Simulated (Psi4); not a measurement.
# M06-L/cc-pVTZ (sweep point 6) run of OF2 (oxygen difluoride), part 2 of 2

Psi4 1.11.

## Step 3: The doublet cation, same level

calc.py reads:

```python
import psi4

psi4.set_memory('1600 MB')
psi4.set_num_threads(1)
psi4.set_output_file('f2o.out', False)

molecule = psi4.geometry("""
1 2
F      1.80693722    -0.62461118     0.92766655
O      0.00137950     1.02971177     0.11351585
F     -1.80831672    -0.40510059    -1.04118240
units au
symmetry c1
""")

psi4.set_options({
    'basis': 'cc-pVTZ',
    'reference': 'uks',
    'puream': True,
    'scf_type': 'pk',
    'dft_radial_points': 99,
    'dft_spherical_points': 590,
    'maxiter': 150,
})

e = psi4.energy("m06-l", molecule=molecule)
print(f'total energy {e:.8f} hartree = {e * 27.211386:.5f} eV')
for k, v in sorted(psi4.core.scalar_variables().items()):
    print(f'{k:45s} {v:18.10f}')
```

On the command line:

```console
$ python calc.py
```

f2o.out:

```text
Psi4 1.11 release

   => Loading Basis Set <=

    Name: CC-PVTZ
    Role: ORBITAL
    Keyword: BASIS

         ---------------------------------------------------------
                                   SCF
                              UKS Reference
                        1 Threads,   1525 MiB Core
         ---------------------------------------------------------

  ==> Geometry <==

    Molecular point group: c1
    Full point group: Cs

    Geometry (in Bohr), charge = 1, multiplicity = 2:

       Center              X                  Y                   Z               Mass
    ------------   -----------------  -----------------  -----------------  -----------------
         F            2.033386479402    -0.569932340012    -0.000000000000    18.998403162730
         O            0.059124091669     1.091979959070    -0.000000000000    15.994914619570
         F           -2.083163546985    -0.349414726265     0.000000000000    18.998403162730

  Running in c1 symmetry.

  Rotational constants: A =      2.21479  B =      0.37290  C =      0.31917 [cm^-1]
  Rotational constants: A =  66397.61322  B =  11179.34976  C =   9568.33205 [MHz]
  Nuclear repulsion =   75.433387308923216

  Charge       = 1
  Multiplicity = 2
  Electrons    = 25
  Nalpha       = 13
  Nbeta        = 12

  ==> Algorithm <==

  SCF Algorithm Type is PK.
  DIIS enabled.
  MOM disabled.
  Fractional occupation disabled.
  Guess Type is SAD.
  Energy threshold   = 1.00e-06
  Density threshold  = 1.00e-06
  Integral threshold = 1.00e-12

  ==> Primary Basis <==

  Basis Set: CC-PVTZ
    Blend: CC-PVTZ
    Number of shells: 30
    Number of basis functions: 90
    Number of Cartesian functions: 105
    Spherical Harmonics?: true
    Max angular momentum: 3

  ==> DFT Potential <==

   => LibXC <=

    Version 7.1.2

   => Composite Functional: M06-L <=

    M06-L Meta-GGA XC Functional

    Deriv               =              1
    GGA                 =           TRUE
    Meta                =           TRUE

    Exchange Hybrid     =          FALSE
    MP2 Hybrid          =          FALSE

   => Exchange Functionals <=

    1.0000   XC_MGGA_X_M06_L

   => Correlation Functionals <=

    1.0000   XC_MGGA_C_M06_L

   => LibXC Density Thresholds  <==

    XC_MGGA_C_M06_L:  1.00E-12
    XC_MGGA_X_M06_L:  1.00E-15

   => Molecular Quadrature <=

    Radial Scheme          =       TREUTLER
    Pruning Scheme         =           NONE
    Nuclear Scheme         =       TREUTLER

    Blocking Scheme        =         OCTREE
    BS radius alpha        =              1
    Pruning alpha          =              1
    Radial Points          =             99
    Spherical Points       =            590
    Total Points           =         166962
    Total Blocks           =           1305
    Max Points             =            256
    Max Functions          =             90
    Weights Tolerance      =       1.00E-15

  ==> Integral Setup <==

  Using in-core PK algorithm.
   Calculation information:
      Number of atoms:                   3
      Number of AO shells:              30
      Number of primitives:             78
      Number of atomic orbitals:       105
      Number of basis functions:        90

      Integral cutoff                 1.00e-12
      Number of threads:                 1

  Performing in-core PK
  Using 16773120 doubles for integral storage.
  We computed 107704 shell quartets total.
  Whereas there are 108345 unique shell quartets.

  ==> DiskJK: Disk-Based J/K Matrices <==

    J tasked:                  Yes
    K tasked:                   No
    wK tasked:                  No
    Memory [MiB]:              500
    Schwarz Cutoff:          1E-12

  Cached 50.0% of DFT collocation blocks in 0.453 [GiB].

  Minimum eigenvalue in the overlap matrix is 7.5317813353E-03.
  Reciprocal condition number of the overlap matrix is 1.9865923303E-03.
    Using symmetric orthogonalization.

  ==> Pre-Iterations <==

  SCF Guess: Superposition of Atomic Densities via on-the-fly atomic UHF (no occupation information).

   -------------------------
    Irrep   Nso     Nmo
   -------------------------
     A         90      90
   -------------------------
    Total      90      90
   -------------------------

  ==> Iterations <==

                        Total Energy        Delta E     RMS |[F,P]|

   @UKS iter SAD:  -274.41329144077076   -2.74413e+02   0.00000e+00
   @UKS iter   1:  -274.16588189492023    2.47410e-01   5.50503e-03 DIIS/ADIIS
   @UKS iter   2:  -273.56652518641840    5.99357e-01   1.61644e-02 DIIS/ADIIS
   @UKS iter   3:  -274.24346179359742   -6.76937e-01   1.98818e-03 DIIS/ADIIS
   @UKS iter   4:  -274.25163052888661   -8.16874e-03   4.42213e-04 DIIS/ADIIS
   @UKS iter   5:  -274.25085076797143    7.79761e-04   6.59264e-04 DIIS/ADIIS
   @UKS iter   6:  -274.25213405656262   -1.28329e-03   8.18894e-05 DIIS
   @UKS iter   7:  -274.25216037675216   -2.63202e-05   2.34254e-05 DIIS
   @UKS iter   8:  -274.25216420614089   -3.82939e-06   8.12642e-06 DIIS
   @UKS iter   9:  -274.25216522003171   -1.01389e-06   1.94603e-06 DIIS
   @UKS iter  10:  -274.25216526786863   -4.78369e-08   5.80604e-07 DIIS
  Energy and wave function converged.

  ==> Post-Iterations <==

   Electrons on quadrature grid:
      Nalpha   =   13.0000001764 ; deviation = 1.764e-07
      Nbeta    =   12.0000001738 ; deviation = 1.738e-07
      Ntotal   =   25.0000003502 ; deviation = 3.502e-07

   @Spin Contamination Metric:   4.324542048E-03
   @S^2 Expected:                7.500000000E-01
   @S^2 Observed:                7.543245420E-01
   @S   Expected:                5.000000000E-01
   @S   Observed:                5.000000000E-01

    Orbital Energies [Eh]
    ---------------------

    Alpha Occupied:

       1A    -25.007466     2A    -25.007199     3A    -19.676864
       4A     -1.742808     5A     -1.608976     6A     -1.329313
       7A     -0.997708     8A     -0.939749     9A     -0.935074
      10A     -0.811031    11A     -0.788711    12A     -0.779505
      13A     -0.722049

    Alpha Virtual:

      14A     -0.518138    15A     -0.476765    16A      0.228205
      17A      0.235267    18A      0.237362    19A      0.342868
      20A      0.396799    21A      0.431284    22A      0.438342
      23A      0.454062    24A      0.484819    25A      0.560889
      26A      0.896544    27A      0.903261    28A      0.919542
      29A      0.959692    30A      1.091857    31A      1.448188
      32A      1.490198    33A      1.538781    34A      1.559229
      35A      1.610396    36A      1.660078    37A      1.739501
      38A      1.963128    39A      1.992621    40A      2.163569
      41A      2.216941    42A      2.332011    43A      3.098931
      44A      3.391809    45A      3.522820    46A      4.071982
      47A      4.107246    48A      4.107558    49A      4.148477
      50A      4.308353    51A      4.420998    52A      4.615483
      53A      4.685132    54A      4.769672    55A      4.787335
      56A      4.829621    57A      5.249316    58A      5.331572
      59A      5.742768    60A      5.774235    61A      5.901063
      62A      6.199348    63A      6.405335    64A      6.546397
      65A      6.552222    66A      6.553312    67A      6.553845
      68A      6.556341    69A      6.586071    70A      6.592443
      71A      6.653231    72A      6.786930    73A      6.958820
      74A      7.054144    75A      7.079907    76A      7.086212
      77A      7.563338    78A      7.657529    79A      7.895136
      80A      7.899413    81A      7.907275    82A      7.921418
      83A      8.273324    84A      8.276543    85A      8.289347
      86A      8.416982    87A      9.035805    88A      9.361372
      89A     10.190243    90A     10.234425

    Beta Occupied:

       1A    -24.999371     2A    -24.999117     3A    -19.655024
       4A     -1.723463     5A     -1.597434     6A     -1.292123
       7A     -0.986535     8A     -0.920194     9A     -0.872180
      10A     -0.774192    11A     -0.774171    12A     -0.767698

    Beta Virtual:

      13A     -0.642356    14A     -0.490816    15A     -0.455588
      16A      0.228374    17A      0.240812    18A      0.254152
      19A      0.347881    20A      0.401715    21A      0.431235
      22A      0.448419    23A      0.472104    24A      0.486043
      25A      0.563276    26A      0.911893    27A      0.933786
      28A      0.950244    29A      0.979746    30A      1.103151
      31A      1.457254    32A      1.523532    33A      1.556840
      34A      1.576892    35A      1.638488    36A      1.680859
      37A      1.744120    38A      1.995608    39A      2.027145
      40A      2.171850    41A      2.234745    42A      2.343996
      43A      3.225457    44A      3.411896    45A      3.549533
      46A      4.120893    47A      4.131322    48A      4.157468
      49A      4.178929    50A      4.346493    51A      4.496051
      52A      4.677235    53A      4.741114    54A      4.841251
      55A      4.848187    56A      4.850147    57A      5.288680
      58A      5.387573    59A      5.838280    60A      5.882068
      61A      5.948913    62A      6.243732    63A      6.432606
      64A      6.576419    65A      6.587063    66A      6.587456
      67A      6.587629    68A      6.589300    69A      6.607415
      70A      6.623970    71A      6.683445    72A      6.847658
      73A      7.000006    74A      7.075722    75A      7.117715
      76A      7.122707    77A      7.590941    78A      7.684478
      79A      7.936595    80A      7.940587    81A      7.944356
      82A      7.960975    83A      8.295411    84A      8.337000
      85A      8.349412    86A      8.440519    87A      9.057576
      88A      9.391748    89A     10.229325    90A     10.278899

    Final Occupation by Irrep:
              A
    DOCC [    12 ]
    SOCC [     1 ]
    NA   [    13 ]
    NB   [    12 ]

  @UKS Final Energy:  -274.25216526786863

   => Energetics <=

    Nuclear Repulsion Energy =             75.4333873089232156
    One-Electron Energy =                -521.0710998275835664
    Two-Electron Energy =                 200.1777787163464950
    DFT Exchange-Correlation Energy =     -28.7922314655547886
    Empirical Dispersion Energy =           0.0000000000000000
    VV10 Nonlocal Energy =                  0.0000000000000000
    Total Energy =                       -274.2521652678686337

  UHF NO Occupations:
  HONO-2 :   11  A 1.9993748
  HONO-1 :   12  A 1.9992713
  HONO-0 :   13  A 1.0000000
  LUNO+0 :   14  A 0.0007287
  LUNO+1 :   15  A 0.0006252
  LUNO+2 :   16  A 0.0003885
  LUNO+3 :   17  A 0.0001820

Computation Completed

Properties will be evaluated at   0.000000,   0.000000,   0.000000 [a0]

Properties computed using the SCF density matrix

 Multipole Moments:

 ------------------------------------------------------------------------------------
     Multipole            Electronic (a.u.)      Nuclear  (a.u.)        Total (a.u.)
 ------------------------------------------------------------------------------------

 L = 1.  Multiply by 2.5417464519 to convert [e a0] to [Debye]
 Dipole X            :         -0.0102149            0.0249991            0.0147843
 Dipole Y            :         -0.2045606            0.4617161            0.2571554
 Dipole Z            :          0.0000000           -0.0000000            0.0000000
 Magnitude           :                                                    0.2575801

 ------------------------------------------------------------------------------------

	total time  =         16 seconds =       0.27 minutes
```

Standard output:

```text
total energy -274.25216527 hartree = -7462.78153 eV
CURRENT ENERGY                                   -274.2521652679
CURRENT REFERENCE ENERGY                         -274.2521652679
DD SOLVATION ENERGY                                 0.0000000000
DFT FUNCTIONAL TOTAL ENERGY                      -274.2521652679
DFT TOTAL ENERGY                                 -274.2521652679
DFT VV10 ENERGY                                     0.0000000000
DFT XC ENERGY                                     -28.7922314656
GRID ELECTRONS ALPHA                               13.0000001764
GRID ELECTRONS BETA                                12.0000001738
GRID ELECTRONS TOTAL                               25.0000003502
NUCLEAR REPULSION ENERGY                           75.4333873089
ONE-ELECTRON ENERGY                              -521.0710998276
PCM POLARIZATION ENERGY                             0.0000000000
PE ENERGY                                           0.0000000000
SCF ITERATION ENERGY                             -274.2521652679
SCF ITERATIONS                                     10.0000000000
SCF TOTAL ENERGY                                 -274.2521652679
TWO-ELECTRON ENERGY                               200.1777787163
XC GRID RADIAL POINTS                              99.0000000000
XC GRID SPHERICAL POINTS                          590.0000000000
XC GRID TOTAL POINTS                           166962.0000000000
```

Wall time 17 s (1 thread of Intel Xeon Platinum 8488C (Sapphire Rapids), shared host); peak memory 0.83 GiB.

## Step 4: Summary of results

The summary covers parts 1 to 2.

Level: M06-L/cc-pVTZ (sweep point 6).

| quantity | value |
| --- | --- |
| singlet OF2: total energy | -274.71336 Eh |
| singlet OF2: dipole moment | 0.20 D |
| singlet OF2: HOMO energy | -7.54 eV |
| singlet OF2: LUMO energy | -2.76 eV |
| singlet OF2: HOMO–LUMO gap | 4.77 eV |
| doublet cation: total energy | -274.25217 Eh |
| doublet cation: HOMO energy (highest over α and β) | -19.65 eV |
| doublet cation: LUMO energy (lowest over α and β) | -17.48 eV |
| doublet cation: ⟨S²⟩ | 0.754 |
| vertical ionisation energy (to the doublet cation) | 12.550 eV |

**Reading.** The vertical ionisation energy comes to 12.55 eV (1211 kJ/mol). The negative HOMO energy of the first species, 7.54 eV, lies 5.01 eV below that difference.
